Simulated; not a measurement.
Program: an electronic-structure code.

The input (input.yaml):

```yaml
crystal:
  periodic: [false, false, false]
  atoms:
    - { symbol: "N", position_ang: [-1.322949, 0.557883, -1.137864] }
    - { symbol: B, position_ang: [-0.017723, 0.414497, -0.990893] }
    - { symbol: Si, position_ang: [0.56657, -0.384435, 0.833882] }
    - { symbol: H, position_ang: [-2.257061, 0.45998, -0.76876] }
    - { symbol: H, position_ang: [0.849611, 0.694729, -1.786059] }
    - { symbol: H, position_ang: [-0.610616, -0.706465, 1.700769] }
    - { symbol: H, position_ang: [1.353271, -1.638988, 0.599347] }
    - { symbol: H, position_ang: [1.438908, 0.602808, 1.549579] }
magnetization:
  spin_polarized: true
  initial_magnetization: 1
basis:
  gaussian: { orbitals: cc-pVDZ }
hamiltonian:
  xc: b3lyp
  dispersion: d4
neb:
  order_check: false
  images: 6
  f_tol: 0.05
  max_iterations: 8
  initial_path: idpp
  climbing: false
  final_atoms:
    - { symbol: "N", position_ang: [-1.09971902, 0.15458423, -1.45686743] }
    - { symbol: B, position_ang: [-0.22422034, 0.78658878, -0.69524881] }
    - { symbol: Si, position_ang: [0.54575651, -0.34620449, 0.86501629] }
    - { symbol: H, position_ang: [-1.62738061, -0.67815328, -1.67299442] }
    - { symbol: H, position_ang: [0.16623819, 1.92581759, -0.80971121] }
    - { symbol: H, position_ang: [0.24278654, 0.33313027, 2.16695874] }
    - { symbol: H, position_ang: [-0.0370862, -1.72489562, 0.89122664] }
```

Launched with:

```bash
$ dft run input.yaml --threads 1 --pin off --max-ram 2048MiB --backend cpu --events-out ev --progress --plain --runs-dir out
```

Task: Does this input run?

Result: The input was rejected before any iteration.

```
Error: invalid value for `neb.final_atoms`: lists 7 atoms but crystal.atoms has 8 — the final endpoint must contain the same atoms in the same order
```

Cost: the B3LYP-D4/cc-pVDZ path search behind this (8 atoms in its input) lasted 0.03 s of wall time on one thread of AMD EPYC 9R45 (Zen 5). The host was shared, so the time is rough. The program was a development build.
